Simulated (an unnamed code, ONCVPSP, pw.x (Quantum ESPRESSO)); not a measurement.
pw.x on fcc Ra: one setting changed

Potential: optimised norm-conserving Vanderbilt (ONCV), ONCVPSP 4.0.1.1 (patched build), PBEsol; core [Xe] 4f14 5d10, reference 6s2 6p6 7s1 7p1; waves: 6s+7s: rc 2.40 bohr, ncon 4, nbas 9, qcut 3.8 1/bohr, 2 projectors; 6p+7p: rc 3.20 bohr, ncon 4, nbas 7, qcut 3.4 1/bohr, 2 projectors; d scattering state at 0.04 Ha: rc 3.15 bohr, ncon 3, nbas 5, qcut 3.3 1/bohr, 1 projector; local part: polynomial inside 2.30 bohr (lpopt 5, dvloc0 0 Ha); core correction: Teter function fitted to the true core (icmod 2), fcfact 0.2. In the d channel the program set the typed energies aside and used 0.050 Ha.

The reference run (k-mesh 9³, cutoffs 60/240 Ry, Fermi–Dirac 0.01 Ry, mixing_beta 0.4, conv_thr 1e-9, no spin) gives -0.34 GPa at 68.232 Å³/atom, where all-electron LAPW gives -0.33 GPa. This run, with its own iteration cap, changes conv_thr to 1e-12.

```
&control
  calculation='scf', prefix='x', pseudo_dir='./', outdir='./tmp', tstress=.true., disk_io='none'
/
&system
  ibrav=0, nat=1, ntyp=1, ecutwfc=60, ecutrho=240, nbnd=12,
  occupations='smearing', smearing='fd', degauss=0.01
/
&electrons
  conv_thr=1e-12, mixing_beta=0.4, electron_maxstep=50
/
ATOMIC_SPECIES
Ra 1.0 Ra.UPF
CELL_PARAMETERS angstrom
  0.00000000 3.24329188 3.24329188
  3.24329188 0.00000000 3.24329188
  3.24329188 3.24329188 0.00000000
ATOMIC_POSITIONS crystal
Ra 0.0000 0.0000 0.0000
K_POINTS automatic
9 9 9 0 0 0
```

```bash
pw.x < Ra.scf.in > Ra.scf.out
```

Question: How does the run end?

Answer: It converges in 8 iterations; the free energy moves by +0.0 meV/atom and the pressure by +0.00 GPa. The result is that of the reference run.

```
Message from routine setup:
     using ibrav=0 with symmetry is DISCOURAGED, use correct ibrav instead
     lattice parameter (alat)  =       8.6676  a.u.
     unit-cell volume          =     460.4524 (a.u.)^3
     number of electrons       =        10.00
     number of Kohn-Sham states=           12
     kinetic-energy cutoff     =      60.0000  Ry
     charge density cutoff     =     240.0000  Ry
     scf convergence threshold =      1.0E-12
     Exchange-correlation= PBESOL
     number of k points=    35  Fermi-Dirac smearing, width (Ry)=  0.0100
     iteration #  1     ecut=    60.00 Ry     beta= 0.40
     total energy              =     -56.70282419 Ry
     estimated scf accuracy    <       0.01142928 Ry
     iteration #  2     ecut=    60.00 Ry     beta= 0.40
     total energy              =     -56.70290910 Ry
     estimated scf accuracy    <       0.00136084 Ry
     iteration #  3     ecut=    60.00 Ry     beta= 0.40
     total energy              =     -56.70318576 Ry
     estimated scf accuracy    <       0.00001482 Ry
     [... 2 iterations left out ...]
     iteration #  6     ecut=    60.00 Ry     beta= 0.40
     total energy              =     -56.70318699 Ry
     estimated scf accuracy    <          1.2E-09 Ry
     iteration #  7     ecut=    60.00 Ry     beta= 0.40
     total energy              =     -56.70318699 Ry
     estimated scf accuracy    <          9.5E-11 Ry
     iteration #  8     ecut=    60.00 Ry     beta= 0.40
     the Fermi energy is     5.9934 ev
!    total energy              =     -56.70318699 Ry
     estimated scf accuracy    <          4.8E-13 Ry
     smearing contrib. (-TS)   =      -0.00586746 Ry
     The total energy is F=E-TS. E is the sum of the following terms:
     one-electron contribution =     -11.18379433 Ry
     hartree contribution      =       7.76523956 Ry
     xc contribution           =     -15.87533923 Ry
     ewald contribution        =     -37.40342552 Ry
     convergence has been achieved in   8 iterations
          total   stress  (Ry/bohr**3)                   (kbar)     P=       -3.35
     Message from routine punch:
     Nothing written, as per user request (disk_io='none')
```

The run took about 53 s on one core of a shared host (Neoverse-N1, 64 threads, 124 GiB, load 56).

The version of Quantum ESPRESSO was 7.5.
